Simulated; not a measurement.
Two isomers of C3H5ClO: A = `C=C(Cl)OC`, B = `CO/C=C/Cl`.

Calculated with an electronic-structure code (gas phase, PBE0-D4/def2-TZVP geometries, no zero-point term in ΔE). CCSD(T)/CBS adds triple-zeta CCSD(T) − MP2 to the extrapolated MP2 energy (def2 sets, frozen cores). DFT in def2-TZVPP. B3LYP here is the variant with VWN-RPA as its local correlation; programs differ in this. Each species was taken in one conformer, which may not be the lowest.

A:

```xyz
10

C     0.123    0.809   -1.699
C    -0.358    0.462   -0.516
Cl   -1.216    1.613    0.477
O    -0.299   -0.783   -0.035
C     0.188   -0.949    1.289
H     0.661    0.074   -2.283
H    -0.034    1.801   -2.094
H     0.213   -2.022    1.465
H    -0.474   -0.471    2.013
H     1.196   -0.535    1.382
```

B:

Z-matrix (Å, degrees):
```
C
O 1 1.412
H 1 1.096 2 111.1
H 1 1.089 2 106.8 3 118.9
H 1 1.095 2 111.2 3 -121.9
C 2 1.347 1 114.7 3 54.9
C 6 1.327 2 121.4 1 161.9
H 6 1.088 2 117.0 1 -19.8
Cl 7 1.718 6 121.5 2 176.6
H 7 1.081 6 123.1 2 -2.2
```

Task: Which isomer does CCSD(T)/CBS put lower? Give the gap. (Best estimate.)

Result: Computed: A, by 3.4 kcal/mol.

Task: Give E(B) − E(A) in kcal/mol with B3LYP, PBE0-D4, ωB97M-V, PBE-D4, MP2/def2-TZVPP, HF/def2-TZVPP, B3LYP-D4. (Best estimate.)

Result: Computed: B3LYP 2.4, PBE0-D4 3.2, ωB97M-V 3.5, PBE-D4 3.5, MP2/def2-TZVPP 4.1, HF/def2-TZVPP 1.5, B3LYP-D4 3.3. None reverses the order clearly.

Largest T1 diagnostic: 0.012.

The D4 term adds +0.9 kcal/mol with B3LYP and +0.5 kcal/mol with PBE0; it sums over pairs of atoms, weighted by their polarisabilities, and B3LYP, whose exchange is more repulsive, gets the larger term. In def2-TZVPP, CCSD(T) changes the Hartree–Fock value by +1.7 kcal/mol (the triples alone add +0.4 kcal/mol) and MP2 changes it by +2.5 kcal/mol.

Wall-clock times of runs on species here (10 atoms): PBE-D4/def2-TZVPP single point (2 runs), 1.9 to 2 s each; PBE0-D4/def2-TZVPP single point (2 runs), 2.1 s each; B3LYP-D4/def2-TZVPP single point (2 runs), 3.3 to 3.4 s each; wB97M-V/def2-TZVPP single point (2 runs), 7.5 to 8.5 s each; PBE0-D4/def2-TZVP relaxation (2 runs), 26 to 31 s each; CCSD(T)/def2-TZVPP single point (2 runs), 66 s to 1.7 min each. They ran on 4 threads of Arm Neoverse V2 or Intel Xeon Platinum 8259CL. The hosts were shared with other jobs. The program was a development build.
